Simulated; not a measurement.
A set of related cells and their lattice constants.

Cell A: HfTe2 (CdI2 type, P-3m1), 3 atoms in the cell; metallic (partly filled levels) with PBE, k-point mesh 12×12×6 on the run's own vectors.
```
HfTe2
1.0
    3.88863     0.00000     0.00000
   -1.94431     3.36765     0.00000
    0.00000     0.00000     6.56967
Hf Te
1 2
Direct
  0.00000   0.00000   0.00000
  0.33333   0.66667   0.27275
  0.66667   0.33333   0.72725
```

Cell B: NiTe2 (CdI2 type, P-3m1), 3 atoms in the cell; this is a cell whose start was taken from, or built on, an entry of a structure database, and that this text hasn't matched to a measured one; metallic (partly filled levels) with PBE; spin state with PBE: no moments, k-point mesh 12×12×6 on the run's own vectors.
```
NiTe2
1.0
    3.83740     0.00000     0.00000
   -1.91870     3.32329     0.00000
    0.00000     0.00000     5.13491
Ni Te
1 2
Cartesian
  0.00000   0.00000   0.00000
  0.00000   2.21553   1.31213
  1.91870   1.10776   3.82278
```

Cell C: PdTe2 (P-3m1), 3 atoms in the cell; metallic (partly filled levels) with PBE, k-point mesh 12×12×8 on the run's own vectors.
```
PdTe2
1.0
    4.04771     0.00000     0.00000
   -2.02385     3.50542     0.00000
    0.00000     0.00000     5.04605
Pd Te
1 2
Direct
  0.00000   0.00000   0.00000
  0.33333   0.66667   0.27230
  0.66667   0.33333   0.72770
```

Cell D: PtTe2 (P-3m1), 3 atoms in the cell; metallic (partly filled levels) with PBE, k-point mesh 12×12×8 on the run's own vectors.
```yaml
crystal:
  lattice:
    - [4.05319, 0.00000, 0.00000]
    - [-2.02660, 3.51017, 0.00000]
    - [0.00000, 0.00000, 5.09204]
  atoms:
    - { symbol: Te, position: [0.33333, 0.66667, 0.26700] }
    - { symbol: Te, position: [0.66667, 0.33333, 0.73300] }
    - { symbol: Pt, position: [0.00000, 0.00000, 0.00000] }
```

Plane-wave PAW calculations with the program, its default PAW set. Each column's cells are at rest at that level. No structure search was made; lower ones may exist. The d electrons get no Hubbard U. The meshes named are those of the closing points. Distinct lengths of the conventional cell; for sheets those of the run's cell.

Values (Å):

```
cell    PBE+D3(BJ)
----  ------------
A     3.889, 6.570
B     3.837, 5.135
C     4.048, 5.046
D     4.053, 5.092
```

With PBE+D3(BJ) the first length is lowest for B and highest for D.
